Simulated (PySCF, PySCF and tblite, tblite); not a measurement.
# C3H5NO: conformers and averaged spectra, part 3 of 4

PySCF and tblite. Atoms count from 0.

### 16 Single-point energy, conformer 1: PBE0/def2-TZVP in chloroform

The job: settings as JSON, then the geometry in Å.

```
{"job": {"xc": "PBE0", "basis": "def2-TZVP", "solvent": "chloroform", "kind": "sp"}, "charge": 0, "multiplicity": 1}
C     -1.297037    -0.073583     0.427921
O     -0.466467     0.857212    -0.212908
C      0.696494     0.313842    -0.734340
C      1.634954    -0.164848     0.298668
N      2.348032    -0.545775     1.126032
H     -2.191307     0.466027     0.765058
H     -0.804890    -0.530098     1.306501
H     -1.606694    -0.883211    -0.260616
H      0.494604    -0.533927    -1.421012
H      1.201192     1.099017    -1.317832
```

What it wrote:

```text
coarse grid: 8512 points
cycle   1  E = -247.0139457818  dE =  5.579e-01  |g| = 6.039e-01  |ddm| = 2.364e+00
cycle   2  E = -246.8571963679  dE =  1.567e-01  |g| = 1.078e+00  |ddm| = 1.238e+00
cycle   3  E = -247.0798476631  dE = -2.227e-01  |g| = 1.476e-01  |ddm| = 8.440e-01
cycle   4  E = -247.0832820788  dE = -3.434e-03  |g| = 7.591e-02  |ddm| = 1.260e-01
cycle   5  E = -247.0843794209  dE = -1.097e-03  |g| = 1.078e-02  |ddm| = 5.547e-02
cycle   6  E = -247.0844029917  dE = -2.357e-05  |g| = 2.524e-03  |ddm| = 1.066e-02
cycle   7  E = -247.0844042870  dE = -1.295e-06  |g| = 5.785e-04  |ddm| = 2.191e-03
final grid: 82688 points
cycle   8  E = -247.0758875092  dE = -3.891e-05  |g| = 9.523e-03  |ddm| = 6.229e-02
cycle   9  E = -247.0758741550  dE =  1.335e-05  |g| = 1.307e-02  |ddm| = 1.243e-02
cycle  10  E = -247.0759034830  dE = -2.933e-05  |g| = 1.289e-03  |ddm| = 7.266e-03
cycle  11  E = -247.0759038169  dE = -3.339e-07  |g| = 2.527e-04  |ddm| = 1.100e-03
cycle  12  E = -247.0759038207  dE = -3.838e-09  |g| = 2.250e-04  |ddm| = 3.160e-04
cycle  13  E = -247.0759038309  dE = -1.020e-08  |g| = 3.118e-05  |ddm| = 1.587e-04
cycle  14  E = -247.0759038311  dE = -2.159e-10  |g| = 5.883e-06  |ddm| = 2.460e-05
converged SCF energy = -247.0759038311
```

It took 10 s on 1 thread of Arm Neoverse V1, shared host; peak memory 0.78 GiB.

This run: HOMO -8.29 eV, LUMO 0.05 eV; dipole 3.98 D.

### 17 Shieldings, conformer 2: PBE0/pcSseg-1 in chloroform

The job: settings as JSON, then the geometry in Å.

```
{"job": {"xc": "PBE0", "basis": "pcSseg-1", "solvent": "chloroform", "kind": "nmr", "pop": false}, "charge": 0, "multiplicity": 1}
C     -1.524367    -0.026604    -0.011601
O     -0.367316     0.569097     0.496829
C      0.759567    -0.225110     0.336076
C      1.934584     0.459479     0.876332
N      2.874104     0.982357     1.300053
H     -1.759378    -0.978085     0.503841
H     -1.439883    -0.233340    -1.096272
H     -2.353227     0.675058     0.149127
H      0.661874    -1.199622     0.859168
H      0.958805    -0.456548    -0.731587
```

What it wrote:

```text
coarse grid: 8512 points
cycle   1  E = -246.8451120974  dE =  5.798e-01  |g| = 5.880e-01  |ddm| = 2.751e+00
cycle   2  E = -246.7053559717  dE =  1.398e-01  |g| = 1.023e+00  |ddm| = 1.121e+00
cycle   3  E = -246.9083242157  dE = -2.030e-01  |g| = 1.518e-01  |ddm| = 7.308e-01
cycle   4  E = -246.9123079429  dE = -3.984e-03  |g| = 6.463e-02  |ddm| = 1.275e-01
cycle   5  E = -246.9131062943  dE = -7.984e-04  |g| = 7.678e-03  |ddm| = 4.272e-02
cycle   6  E = -246.9131185133  dE = -1.222e-05  |g| = 1.994e-03  |ddm| = 6.822e-03
cycle   7  E = -246.9131193637  dE = -8.504e-07  |g| = 4.685e-04  |ddm| = 1.570e-03
final grid: 82688 points
cycle   8  E = -246.9523662244  dE = -1.553e-05  |g| = 9.572e-03  |ddm| = 1.775e-02
cycle   9  E = -246.9523539422  dE =  1.228e-05  |g| = 1.293e-02  |ddm| = 1.190e-02
cycle  10  E = -246.9523828017  dE = -2.886e-05  |g| = 1.113e-03  |ddm| = 7.114e-03
cycle  11  E = -246.9523830642  dE = -2.625e-07  |g| = 2.677e-04  |ddm| = 8.983e-04
cycle  12  E = -246.9523830756  dE = -1.147e-08  |g| = 1.381e-04  |ddm| = 2.542e-04
cycle  13  E = -246.9523830794  dE = -3.815e-09  |g| = 2.636e-05  |ddm| = 9.245e-05
cycle  14  E = -246.9523830796  dE = -1.647e-10  |g| = 3.523e-06  |ddm| = 2.193e-05
converged SCF energy = -246.9523830796

GIAO shielding tensors (ppm)
atom      isotropic    diamagn.    paramagn.     s11        s22        s33       span
  0 C      125.104     244.634    -119.530     94.119     97.893    183.300     89.181
  1 O      331.072     395.134     -64.062    299.551    327.863    365.801     66.250
  2 C      126.832     244.341    -117.509    102.007    102.983    175.507     73.501
  3 C       59.595     259.551    -199.955    -57.510    -56.382    292.678    350.188
  4 N      -30.924     340.325    -371.249   -200.807   -179.678    287.713    488.519
  5 H       28.057      28.363      -0.306     24.387     25.725     34.061      9.674
  6 H       28.080      28.855      -0.775     24.429     25.752     34.059      9.629
  7 H       27.449      27.792      -0.343     23.692     24.999     33.657      9.964
  8 H       27.265      27.314      -0.049     23.648     26.478     31.670      8.022
  9 H       27.286      28.044      -0.758     23.685     26.510     31.663      7.978
```

Run time: 8.4 s. Hardware: 1 thread of Arm Neoverse V1, shared host; peak memory 0.55 GiB.

This run: HOMO -8.01 eV, LUMO 0.12 eV; dipole 5.70 D.

### 18 Single-point energy, conformer 2: PBE0/def2-TZVP in chloroform

Changed since step 17:

```diff
@@ -1,2 +1,2 @@
-{"job": {"xc": "PBE0", "basis": "pcSseg-1", "solvent": "chloroform", "kind": "nmr", "pop": false}, "charge": 0, "multiplicity": 1}
+{"job": {"xc": "PBE0", "basis": "def2-TZVP", "solvent": "chloroform", "kind": "sp"}, "charge": 0, "multiplicity": 1}
 C     -1.524367    -0.026604    -0.011601
```

What it wrote:

```text
coarse grid: 8512 points
cycle   1  E = -247.0125777340  dE =  5.717e-01  |g| = 6.028e-01  |ddm| = 2.348e+00
cycle   2  E = -246.8622865207  dE =  1.503e-01  |g| = 1.061e+00  |ddm| = 1.305e+00
cycle   3  E = -247.0784106889  dE = -2.161e-01  |g| = 1.484e-01  |ddm| = 8.873e-01
cycle   4  E = -247.0818509634  dE = -3.440e-03  |g| = 7.633e-02  |ddm| = 1.330e-01
cycle   5  E = -247.0829645831  dE = -1.114e-03  |g| = 9.997e-03  |ddm| = 5.623e-02
cycle   6  E = -247.0829849499  dE = -2.037e-05  |g| = 2.173e-03  |ddm| = 9.740e-03
cycle   7  E = -247.0829859193  dE = -9.694e-07  |g| = 5.446e-04  |ddm| = 1.913e-03
final grid: 82688 points
cycle   8  E = -247.0743822225  dE = -4.007e-05  |g| = 9.328e-03  |ddm| = 5.708e-02
cycle   9  E = -247.0743703749  dE =  1.185e-05  |g| = 1.260e-02  |ddm| = 1.162e-02
cycle  10  E = -247.0743974135  dE = -2.704e-05  |g| = 1.251e-03  |ddm| = 7.222e-03
cycle  11  E = -247.0743977283  dE = -3.148e-07  |g| = 2.660e-04  |ddm| = 1.113e-03
cycle  12  E = -247.0743977336  dE = -5.262e-09  |g| = 2.258e-04  |ddm| = 3.396e-04
cycle  13  E = -247.0743977438  dE = -1.027e-08  |g| = 3.354e-05  |ddm| = 1.633e-04
cycle  14  E = -247.0743977441  dE = -2.559e-10  |g| = 4.741e-06  |ddm| = 2.536e-05
converged SCF energy = -247.0743977441
```

Wall time 8.1 s (1 thread of Arm Neoverse V1, shared host); peak memory 0.76 GiB.

Key values: HOMO -8.07 eV, LUMO 0.02 eV; dipole 5.67 D.

### 19 Averages: properties at PBE0/pcSseg-1 in chloroform

The job: settings as JSON, then the geometry in Å.

```
{"job": {"study": "conf", "smiles": "COCC#N", "search": {"seed": 3088, "n_embed": 90, "ff_keep": 14, "window": 4.0, "nmax": 5, "temps": [150, 200, 250, 298.15, 400], "t_ref": 298.15, "order": 0.002, "geom": true}, "level": {"nmr": {"xc": "PBE0", "basis": "pcSseg-1", "solvent": "chloroform"}, "sp": {"xc": "PBE0", "basis": "def2-TZVP", "solvent": "chloroform"}}, "kind": "conf"}, "charge": 0, "multiplicity": 1}
C     -1.297037    -0.073583     0.427921
O     -0.466467     0.857212    -0.212908
C      0.696494     0.313842    -0.734340
C      1.634954    -0.164848     0.298668
N      2.348032    -0.545775     1.126032
H     -2.191307     0.466027     0.765058
H     -0.804890    -0.530098     1.306501
H     -1.606694    -0.883211    -0.260616
H      0.494604    -0.533927    -1.421012
H      1.201192     1.099017    -1.317832
```

What it wrote:

```text
conformer  sym    E(xTB)   E(DFT)   G(298.15 K)  weight  dipole/D
    1     C1      0.000    0.000    0.000   0.9252    3.980
    2     Cs      1.396    1.162    1.490   0.0748    5.673

mean shielding (ppm) by class
class atoms           150 K      200 K      250 K   298.15 K      400 K
  0 C  0             125.79    125.776    125.762    125.748    125.724
  1 O  1            331.336    331.331    331.325     331.32    331.311
  2 C  2            126.315    126.326    126.337    126.347    126.365
  3 C  3             59.894     59.888     59.881     59.876     59.865
  4 N  4            -35.369    -35.282    -35.187      -35.1    -34.944
  5 H  5,6,7         27.778      27.78     27.782     27.783     27.786
  6 H  8,9           27.027     27.032     27.037     27.042     27.051
```

Against the first level, at 298 K (shifts, ppm; largest changes first):

| atoms | PBE0/pcSseg-1 | PBE0/pcSseg-1 in chloroform | change |
| --- | --- | --- | --- |
| N4 | 316.6 | 302.9 | -13.7 |
| C3 | 120.5 | 125.3 | +4.8 |
| O1 | 8.2 | 9.7 | +1.5 |
| C0 | 58.5 | 59.4 | +1.0 |
| C2 | 58.0 | 58.8 | +0.8 |
| H8, H9 | 3.92 | 4.20 | +0.28 |
| H5, H6, H7 | 3.38 | 3.46 | +0.09 |

Weights: from PBE0/def2-TZVP energies 1: 96 %, 2: 4 %; from PBE0/def2-TZVP in chloroform energies 1: 93 %, 2: 7 % (with a dispersion term where the level has one and the same thermal terms, so they don't follow from the SCF energies alone).

### 20 Shieldings, conformer 1: PBE0/pcSseg-1 in acetone

The job: settings as JSON, then the geometry in Å.

```
{"job": {"xc": "PBE0", "basis": "pcSseg-1", "solvent": "acetone", "kind": "nmr", "pop": false}, "charge": 0, "multiplicity": 1}
C     -1.297037    -0.073583     0.427921
O     -0.466467     0.857212    -0.212908
C      0.696494     0.313842    -0.734340
C      1.634954    -0.164848     0.298668
N      2.348032    -0.545775     1.126032
H     -2.191307     0.466027     0.765058
H     -0.804890    -0.530098     1.306501
H     -1.606694    -0.883211    -0.260616
H      0.494604    -0.533927    -1.421012
H      1.201192     1.099017    -1.317832
```

What it wrote:

```text
coarse grid: 8512 points
cycle   1  E = -246.8518696187  dE =  5.604e-01  |g| = 5.823e-01  |ddm| = 2.731e+00
cycle   2  E = -246.7173146073  dE =  1.346e-01  |g| = 1.009e+00  |ddm| = 1.089e+00
cycle   3  E = -246.9134746702  dE = -1.962e-01  |g| = 1.410e-01  |ddm| = 7.031e-01
cycle   4  E = -246.9168794232  dE = -3.405e-03  |g| = 6.313e-02  |ddm| = 1.170e-01
cycle   5  E = -246.9176356413  dE = -7.562e-04  |g| = 7.972e-03  |ddm| = 4.145e-02
cycle   6  E = -246.9176485973  dE = -1.296e-05  |g| = 2.280e-03  |ddm| = 7.375e-03
cycle   7  E = -246.9176497038  dE = -1.107e-06  |g| = 4.636e-04  |ddm| = 1.744e-03
final grid: 82688 points
cycle   8  E = -246.9571224633  dE = -1.495e-05  |g| = 9.749e-03  |ddm| = 1.815e-02
cycle   9  E = -246.9571086149  dE =  1.385e-05  |g| = 1.340e-02  |ddm| = 1.269e-02
cycle  10  E = -246.9571397386  dE = -3.112e-05  |g| = 1.082e-03  |ddm| = 7.559e-03
cycle  11  E = -246.9571399892  dE = -2.505e-07  |g| = 1.819e-04  |ddm| = 8.763e-04
cycle  12  E = -246.9571399917  dE = -2.542e-09  |g| = 1.504e-04  |ddm| = 2.003e-04
cycle  13  E = -246.9571399963  dE = -4.568e-09  |g| = 2.418e-05  |ddm| = 9.718e-05
cycle  14  E = -246.9571399964  dE = -1.389e-10  |g| = 4.149e-06  |ddm| = 2.059e-05
converged SCF energy = -246.9571399964

GIAO shielding tensors (ppm)
atom      isotropic    diamagn.    paramagn.     s11        s22        s33       span
  0 C      125.770     246.941    -121.171     92.527    102.443    182.340     89.812
  1 O      332.995     394.909     -61.915    311.536    325.734    361.716     50.180
  2 C      126.243     244.207    -117.963    100.115    105.629    172.987     72.872
  3 C       58.579     262.143    -203.564    -60.462    -55.245    291.444    351.907
  4 N      -30.513     340.996    -371.509   -204.755   -174.163    287.379    492.133
  5 H       27.465      28.482      -1.017     23.661     25.212     33.522      9.862
  6 H       27.678      30.540      -2.862     24.215     26.358     32.461      8.245
  7 H       28.092      29.340      -1.247     24.734     25.708     33.836      9.102
  8 H       27.197      27.694      -0.497     22.755     26.889     31.947      9.192
  9 H       26.627      25.823       0.805     21.995     25.944     31.943      9.948
```

Wall time 6.7 s (1 thread of Arm Neoverse V1, shared host); peak memory 0.56 GiB.

This run: HOMO -8.21 eV, LUMO 0.13 eV; dipole 4.09 D.

### 21 Single-point energy, conformer 1: PBE0/def2-TZVP in acetone

Changed since step 20:

```diff
@@ -1,2 +1,2 @@
-{"job": {"xc": "PBE0", "basis": "pcSseg-1", "solvent": "acetone", "kind": "nmr", "pop": false}, "charge": 0, "multiplicity": 1}
+{"job": {"xc": "PBE0", "basis": "def2-TZVP", "solvent": "acetone", "kind": "sp"}, "charge": 0, "multiplicity": 1}
 C     -1.297037    -0.073583     0.427921
```

What it wrote:

```text
coarse grid: 8512 points
cycle   1  E = -247.0187000868  dE =  5.532e-01  |g| = 5.977e-01  |ddm| = 2.363e+00
cycle   2  E = -246.8746691643  dE =  1.440e-01  |g| = 1.046e+00  |ddm| = 1.198e+00
cycle   3  E = -247.0829268281  dE = -2.083e-01  |g| = 1.403e-01  |ddm| = 8.131e-01
cycle   4  E = -247.0860167358  dE = -3.090e-03  |g| = 7.281e-02  |ddm| = 1.198e-01
cycle   5  E = -247.0870228843  dE = -1.006e-03  |g| = 1.046e-02  |ddm| = 5.271e-02
cycle   6  E = -247.0870448254  dE = -2.194e-05  |g| = 2.479e-03  |ddm| = 1.056e-02
cycle   7  E = -247.0870460834  dE = -1.258e-06  |g| = 5.477e-04  |ddm| = 2.048e-03
final grid: 82688 points
cycle   8  E = -247.0785198063  dE = -3.894e-05  |g| = 9.502e-03  |ddm| = 6.208e-02
cycle   9  E = -247.0785067142  dE =  1.309e-05  |g| = 1.300e-02  |ddm| = 1.240e-02
cycle  10  E = -247.0785357025  dE = -2.899e-05  |g| = 1.265e-03  |ddm| = 7.262e-03
cycle  11  E = -247.0785360231  dE = -3.206e-07  |g| = 2.433e-04  |ddm| = 1.085e-03
cycle  12  E = -247.0785360269  dE = -3.767e-09  |g| = 2.147e-04  |ddm| = 3.044e-04
cycle  13  E = -247.0785360362  dE = -9.257e-09  |g| = 2.997e-05  |ddm| = 1.523e-04
cycle  14  E = -247.0785360364  dE = -1.994e-10  |g| = 5.775e-06  |ddm| = 2.365e-05
converged SCF energy = -247.0785360364
```

Wall time 7.5 s (1 thread of Arm Neoverse V1, shared host); peak memory 0.75 GiB.

This run: HOMO -8.24 eV, LUMO 0.04 eV; dipole 4.21 D.

### 22 Shieldings, conformer 2: PBE0/pcSseg-1 in acetone

The job: settings as JSON, then the geometry in Å.

```
{"job": {"xc": "PBE0", "basis": "pcSseg-1", "solvent": "acetone", "kind": "nmr", "pop": false}, "charge": 0, "multiplicity": 1}
C     -1.524367    -0.026604    -0.011601
O     -0.367316     0.569097     0.496829
C      0.759567    -0.225110     0.336076
C      1.934584     0.459479     0.876332
N      2.874104     0.982357     1.300053
H     -1.759378    -0.978085     0.503841
H     -1.439883    -0.233340    -1.096272
H     -2.353227     0.675058     0.149127
H      0.661874    -1.199622     0.859168
H      0.958805    -0.456548    -0.731587
```

What it wrote:

```text
coarse grid: 8512 points
cycle   1  E = -246.8506143801  dE =  5.743e-01  |g| = 5.810e-01  |ddm| = 2.751e+00
cycle   2  E = -246.7236331275  dE =  1.270e-01  |g| = 9.891e-01  |ddm| = 1.073e+00
cycle   3  E = -246.9117954526  dE = -1.882e-01  |g| = 1.440e-01  |ddm| = 6.934e-01
cycle   4  E = -246.9153757050  dE = -3.580e-03  |g| = 6.172e-02  |ddm| = 1.204e-01
cycle   5  E = -246.9161007945  dE = -7.251e-04  |g| = 7.294e-03  |ddm| = 3.991e-02
cycle   6  E = -246.9161117080  dE = -1.091e-05  |g| = 1.969e-03  |ddm| = 6.576e-03
cycle   7  E = -246.9161125433  dE = -8.353e-07  |g| = 4.440e-04  |ddm| = 1.520e-03
final grid: 82688 points
cycle   8  E = -246.9553463102  dE = -1.556e-05  |g| = 9.552e-03  |ddm| = 1.772e-02
cycle   9  E = -246.9553342694  dE =  1.204e-05  |g| = 1.287e-02  |ddm| = 1.182e-02
cycle  10  E = -246.9553628161  dE = -2.855e-05  |g| = 1.081e-03  |ddm| = 7.007e-03
cycle  11  E = -246.9553630635  dE = -2.474e-07  |g| = 2.545e-04  |ddm| = 8.545e-04
cycle  12  E = -246.9553630736  dE = -1.015e-08  |g| = 1.348e-04  |ddm| = 2.438e-04
cycle  13  E = -246.9553630772  dE = -3.620e-09  |g| = 2.549e-05  |ddm| = 9.054e-05
cycle  14  E = -246.9553630774  dE = -1.566e-10  |g| = 3.447e-06  |ddm| = 2.115e-05
converged SCF energy = -246.9553630774

GIAO shielding tensors (ppm)
atom      isotropic    diamagn.    paramagn.     s11        s22        s33       span
  0 C      125.134     244.653    -119.520     94.010     97.793    183.599     89.590
  1 O      333.479     395.487     -62.008    300.676    330.789    368.973     68.296
  2 C      126.902     244.356    -117.454    102.040    103.173    175.493     73.453
  3 C       58.168     259.633    -201.465    -59.858    -58.003    292.364    352.222
  4 N      -25.874     340.846    -366.719   -193.635   -172.276    288.290    481.924
  5 H       27.987      28.304      -0.317     24.311     25.634     34.016      9.705
  6 H       28.007      28.790      -0.783     24.351     25.658     34.011      9.660
  7 H       27.464      27.806      -0.342     23.698     24.998     33.695      9.997
  8 H       27.132      27.168      -0.036     23.482     26.339     31.575      8.092
  9 H       27.150      27.892      -0.741     23.517     26.368     31.566      8.049
```

Wall time 6.8 s (1 thread of Arm Neoverse V1, shared host); peak memory 0.55 GiB.

This run: HOMO -7.94 eV, LUMO 0.10 eV; dipole 6.00 D.

### 23 Single-point energy, conformer 2: PBE0/def2-TZVP in acetone

Changed since step 22:

```diff
@@ -1,2 +1,2 @@
-{"job": {"xc": "PBE0", "basis": "pcSseg-1", "solvent": "acetone", "kind": "nmr", "pop": false}, "charge": 0, "multiplicity": 1}
+{"job": {"xc": "PBE0", "basis": "def2-TZVP", "solvent": "acetone", "kind": "sp"}, "charge": 0, "multiplicity": 1}
 C     -1.524367    -0.026604    -0.011601
```

What it wrote:

```text
coarse grid: 8512 points
cycle   1  E = -247.0179682267  dE =  5.664e-01  |g| = 5.960e-01  |ddm| = 2.348e+00
cycle   2  E = -246.8808264264  dE =  1.371e-01  |g| = 1.027e+00  |ddm| = 1.247e+00
cycle   3  E = -247.0818235511  dE = -2.010e-01  |g| = 1.405e-01  |ddm| = 8.417e-01
cycle   4  E = -247.0848829878  dE = -3.059e-03  |g| = 7.312e-02  |ddm| = 1.255e-01
cycle   5  E = -247.0859019436  dE = -1.019e-03  |g| = 9.602e-03  |ddm| = 5.312e-02
cycle   6  E = -247.0859205159  dE = -1.857e-05  |g| = 2.162e-03  |ddm| = 9.640e-03
cycle   7  E = -247.0859214804  dE = -9.645e-07  |g| = 5.199e-04  |ddm| = 1.794e-03
final grid: 82688 points
cycle   8  E = -247.0773072100  dE = -4.008e-05  |g| = 9.310e-03  |ddm| = 5.694e-02
cycle   9  E = -247.0772955569  dE =  1.165e-05  |g| = 1.254e-02  |ddm| = 1.157e-02
cycle  10  E = -247.0773223340  dE = -2.678e-05  |g| = 1.230e-03  |ddm| = 7.165e-03
cycle  11  E = -247.0773226363  dE = -3.023e-07  |g| = 2.677e-04  |ddm| = 1.078e-03
cycle  12  E = -247.0773226423  dE = -6.054e-09  |g| = 2.188e-04  |ddm| = 3.361e-04
cycle  13  E = -247.0773226520  dE = -9.605e-09  |g| = 3.179e-05  |ddm| = 1.581e-04
cycle  14  E = -247.0773226522  dE = -2.308e-10  |g| = 4.706e-06  |ddm| = 2.475e-05
converged SCF energy = -247.0773226522
```

It took 7.6 s on 1 thread of Arm Neoverse V1, shared host; peak memory 0.75 GiB.

This run: HOMO -7.99 eV, LUMO 0.00 eV; dipole 5.99 D.

[end of part 3 of 4]
